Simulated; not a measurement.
Compare A (`CN(C)CF`) with its isomer B (`CCNCF`).

Calculated with an electronic-structure code (gas phase, PBE0-D4/def2-TZVP geometries, no zero-point term in ΔE). CCSD(T)/CBS adds triple-zeta CCSD(T) − MP2 to the extrapolated MP2 energy (def2 sets, frozen cores). Functionals use def2-TZVPP. B3LYP here is the variant with VWN-RPA as its local correlation; programs differ in this. Each species was taken in one conformer, which may not be the lowest.

Which isomer does CCSD(T)/CBS put lower? Give the gap. (Best estimate.)

The calculation gave: B, by 25.2 kJ/mol.

Give E(B) − E(A) in kJ/mol with MP2/def2-TZVPP, BLYP-D4, ωB97M-V, B3LYP, PBE-D4, CCSD/def2-TZVPP, LDA (SPW92). (An estimate is asked.)

The program gave: MP2/def2-TZVPP -23.4, BLYP-D4 -21.0, ωB97M-V -24.5, B3LYP -24.1, PBE-D4 -23.4, CCSD/def2-TZVPP -24.3, LDA (SPW92) -21.8. None reverses the order clearly.

Does the order hold for the free energy at 298.15 K (harmonic terms from PBE0-D4)? (An estimate is asked.)

Computed: Yes: G(B) − G(A) = -24.4 kJ/mol, for one conformer each. Modes under 60 cm⁻¹, often nearly free rotors, make the harmonic entropy too high.

Largest T1 diagnostic: 0.011.

Leaving LDA and LC-ωPBE aside and taking each functional with its dispersion term where it has one, the values, not all of them listed here, spread over 4.1 kJ/mol, from PBE-QIDH to BLYP-D4. At CCSD(T), def2-SVP lies +4.4 kJ/mol from the extrapolated value and def2-TZVPP +1.7 kJ/mol.

Wall times of runs on species here (13 atoms): BLYP-D4/def2-TZVPP single point (2 runs), 1.4 to 1.9 s each; PBE0-D4/def2-TZVPP single point (2 runs), 2.2 to 3.1 s each; wB97M-V/def2-TZVPP single point (2 runs), 9 to 13 s each; CCSD(T)/def2-TZVPP single point (2 runs), 3 to 4.2 min each. They ran on 4 threads of Arm Neoverse V1 or Arm Neoverse V2 (where recorded). Some hosts were shared, and the program was a development build.
